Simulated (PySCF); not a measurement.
Isomers of C4H9NO. Method used: TDDFT B3LYP/def2-SVPD, vertical, gas phase, core orbitals frozen in the response (PySCF 2.14.0, density-fitted response routines). Geometries: PBE0-D3(BJ)/def2-SVP; one conformer of each isolated species. Triplets are in the Tamm–Dancoff approximation.

A. `CCCC(N)=O`
B. `CCC(=O)NC`
C. `CC(C)C(N)=O`

Lowest singlet levels (six at most, fewer where fewer were computed) with oscillator strengths:

1. 221 nm (f 0.001); 196 nm (f 0.015); 183 nm (f 0.010); 173 nm (f 0.017); 166 nm (f 0.027); 163 nm (f 0.012); T1 5.14 eV
2. 218 nm (f 0.001); 198 nm (f 0.001); 196 nm (f 0.006); 178 nm (f 0.115); 173 nm (f 0.006); 172 nm (f 0.018); T1 5.21 eV
3. 220 nm (f 0.000); 192 nm (f 0.026); 182 nm (f 0.009); 175 nm (f 0.016); 167 nm (f 0.073); 162 nm (f 0.015); T1 5.17 eV

Problem. Which spectrum belongs to which structure?

Solution. 1 = C, 2 = B, 3 = A.
- A: S1 at 5.64 eV, HOMO→LUMO+1 (92%); S1 has the pattern of n→π* at C=O; HOMO -7.14 and LUMO 0.18 eV.
- B: S1 at 5.69 eV, HOMO→LUMO+1 (95%); S1 has the pattern of n→π* at C=O; HOMO -7.06 and LUMO 0.14 eV.
- C: S1 at 5.60 eV, HOMO→LUMO+1 (75%), HOMO→LUMO (23%); Löwdin shares by element: HOMO oxygen 67%, carbon 20% or more, nitrogen 6%; LUMO hydrogen 30% or more, nitrogen 11%, carbon 10% or more (atoms not listed hold the other 48%); HOMO -7.08 and LUMO 0.07 eV.
A and B have S1 within 0.06 eV of each other; their strongest listed levels stand at 7.43 eV (f 0.073) and 6.95 eV (f 0.115).
A and C have S1 within 0.05 eV of each other; their strongest listed levels stand at 7.43 eV (f 0.073) and 7.48 eV (f 0.027).
B and C have S1 within 0.10 eV of each other; their strongest listed levels stand at 6.95 eV (f 0.115) and 7.48 eV (f 0.027).

Time and hardware: 3 timed runs behind this (TDDFT B3LYP/def2-SVPD; inputs of 15 atoms) took 78 to 98 s of wall time each, on one thread of various Arm Neoverse and Intel Xeon processors. The hosts were shared with other jobs, which can slow a run.
